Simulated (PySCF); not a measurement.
Isomeric open-shell species of formula [C8H6N2]- (doublet state). Level: UKS B3LYP (IGLO-III on C N, pcH-1 on H) in PySCF, non-relativistic with spin–orbit coupling as a perturbation, on PBE0-D3(BJ)/def2-SVP geometries; isolated species, one conformer each; SCF stability not tested; anions may not bind their extra electron in the gas phase.

(1) Order them by electronic energy, lowest first.
A. 1,5-naphthyridine radical anion (`c12cccnc1cccn2`) [SMILES of the parent framework; charge -1 and doublet state]
B. quinoxaline radical anion (`c12ccccc1nccn2`) [SMILES of the parent framework; charge -1 and doublet state]
C. phthalazine radical anion (`c12ccccc1cnnc2`) [SMILES of the parent framework; charge -1 and doublet state]

(2) Give g, the main spin site and the couplings of 0.05 mT or more for each.

Results:

(1) B (0.0 kJ/mol), A (5.6 kJ/mol), C (101.1 kJ/mol).

(2) The largest splittings at natural abundance are c1ccc2nccnc2c1 (charge -1 and doublet state) 0.46 mT (2 × 14N); c1cnc2cccnc2c1 (charge -1 and doublet state) 0.67 mT (2 × 1H); c1ccc2cnncc2c1 (charge -1 and doublet state) 0.63 mT (2 × 1H).

```csv
species,ΔE (kJ/mol),g_iso,largest spin population on,Mulliken population,largest couplings (five at most)
c1ccc2nccnc2c1 (charge -1 and doublet state),0.0,2.0033,nitrogen bonded to 2 C,0.30,"2 × 14N (a main spin site) 0.46 mT; 2 × 1H (on C, 3 bonds from a main spin site, on an atom of spin population +0.15) 0.36 mT; 2 × 1H (on C, 2 bonds from a main spin site) 0.31 mT; 2 × 1H (on C, 4 bonds from a main spin site) 0.15 mT"
c1cnc2cccnc2c1 (charge -1 and doublet state),5.6,2.0032,carbon bonded to 2 C and H,0.30,"2 × 1H (on C, 1 bond from a main spin site) 0.67 mT; 2 × 14N (a main spin site) 0.30 mT; 2 × 1H (on C, 2 bonds from a main spin site) 0.27 mT; 2 × 1H (on C, 2 bonds from a main spin site) 0.17 mT"
c1ccc2cnncc2c1 (charge -1 and doublet state),101.1,2.0026,carbon bonded to 2 C and H,0.27,"2 × 1H (on C, 1 bond from a main spin site) 0.63 mT; 2 × 1H (on C, 1 bond from a main spin site) 0.62 mT; 2 × 1H (on C, 2 bonds from a main spin site) 0.21 mT; 2 × 14N (1 bond from a main spin site) 0.07 mT"
```

In the lowest, c1ccc2nccnc2c1, the largest spin population is 0.30; in the highest, c1ccc2cnncc2c1, it is 0.27. Couplings are magnitudes for isotopes of over 50 % abundance, averaged over nuclei equivalent by connectivity (but not across a short bond from an atom whose three angles sum to over 350°). A main spin site holds 60 % or more of the largest population.

Time and hardware: 3 timed runs behind this (inputs of 16 atoms) took 95 s to 3.1 min of wall time each, on one thread (processor not recorded).
